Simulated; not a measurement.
Width of the whole s-p valence band of zinc-blende AlSb at several levels of theory

No measured value is used here.

| level (code) | value (eV) | cell (Å³/atom) |
|---|---|---|
| LDA | 10.78 | 28.87 |
| PBE | ___ | 28.87 |
| rVV10 | 10.45 | 30.49 |
| r²SCAN | 11.16 | 28.87 |
| B3LYP (VWN-RPA form) | ___ | 28.87 |
| dielectric-dependent PBE hybrid | 11.17 | 28.87 |
| Hartree–Fock | 15.20 | 28.87 |

Q: Complete the blanks.

A: 
- PBE, value (eV): 10.73
- B3LYP (VWN-RPA form), value (eV): 11.70

Widths are read from band energies on the run's k points.  Values are at the measured cell; rVV10 at the level's own relaxed cell. Cutoffs and k meshes differ between the levels. The program's density-functional and Hartree–Fock values are scalar-relativistic unless marked +SOC, with PAW data made under PBE.
